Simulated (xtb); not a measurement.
FLi, triplet, at the geometry of the source list (GFN-xTB shapes and energies of metal compounds can be far from the true ones) (a higher spin typed on purpose: for a closed-shell molecule this is an excited state). Base run: xtb with GFN2-xTB.

Geometry (Å):
```xyz
2

Li    -0.4064    -0.3351    -0.5490
F      0.4064     0.3351     0.5490
```
Charge 0, spin multiplicity 3.
All else is at xtb's defaults.
Base energy -4.78004 Eh.

Variants of this job, named by their change:

```
change          ΔE vs base (mEh)  dipole (D)  G_solv (kcal/mol)  SCF cycles
--------------  ----------------  ----------  -----------------  ----------
base                       0.000        4.60                  -          10
file = coord               0.000        4.60                  -          10
acc = 1000                 0.014        4.57                  -           5
alpb = acetone           -13.521        4.61              -8.49           9
gbsa = toluene            -8.345        4.61              -5.24          10
etemp = 10000            -71.155        3.75                  -          10
acc = 0.0001               0.000        4.60                  -          14
acc = 0.1                  0.000        4.60                  -          12
alpb = hexane             -2.778        4.61              -1.75           9
etemp = 5000             -29.100        4.41                  -          10
```

ALPB and GBSA are two models with their own fitted parameters for each solvent, which aren't always the measured dielectric constant.
